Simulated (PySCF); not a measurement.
Gas-phase reaction: 2 C2H2 (acetylene) + 4 O → CH3COOH + 2 CO

Computed with PySCF and rigid-rotor harmonic-oscillator thermochemistry at 1 bar. Table values come from the NASA 1993 polynomials. † marks an energy on the PBE0/def2-TZVP geometry and frequencies; other levels use their own. MP2 and CCSD(T) freeze the core. 6-31G* has spherical d functions here. Open shells (unrestricted): O (multiplicity 3, electronic degeneracy 9); the rest are closed-shell singlets. Spin-orbit splitting is ignored; it lowers the true energy and changes the entropy of O. B3LYP is the form with VWN-RPA correlation. MP2 isn't extrapolated to the basis-set limit; its ΔH°(298 K) is -2120.2 kJ in def2-SVP and -2164.8 kJ in def2-TZVPP. CCSD(T) isn't extrapolated to the basis-set limit; its ΔH°(298 K) is -2016.5 kJ in def2-SVP and -2046.4 kJ in def2-TZVPP. The harmonic model lacks anharmonicity and excited electronic states, which grow with temperature; levels with a mode under 35 cm⁻¹ are left out. Internal rotation in CH3COOH is treated as a harmonic vibration of one conformer, which makes the entropy rough.

| level | ΔH°(298 K), kJ | minus table | ΔG°(600 K), kJ |
|---|---|---|---|
| table | -2106.4 | - | -1880.3 |
| B3LYP/6-31G* | -2080.4 | 26.0 | -1855.2 |
| B3LYP/def2-TZVP† | -2065.8 | 40.6 | -1842.5 |
| CCSD(T)/def2-TZVPP† | -2046.4 | 60.0 | -1823.0 |
| M06-2X/def2-TZVP† | -2113.5 | -7.1 | -1890.2 |
| MP2/def2-SVP† | -2120.2 | -13.8 | -1896.8 |
| PBE0/def2-QZVP† | -2084.0 | 22.4 | -1860.7 |
| r2SCAN/def2-TZVP† | -2106.4 | 0.0 | -1883.1 |
| ωB97M-V/def2-TZVP† | -2129.9 | -23.5 | -1906.6 |
| ωB97X-V/def2-TZVP† | -2130.1 | -23.7 | -1906.8 |
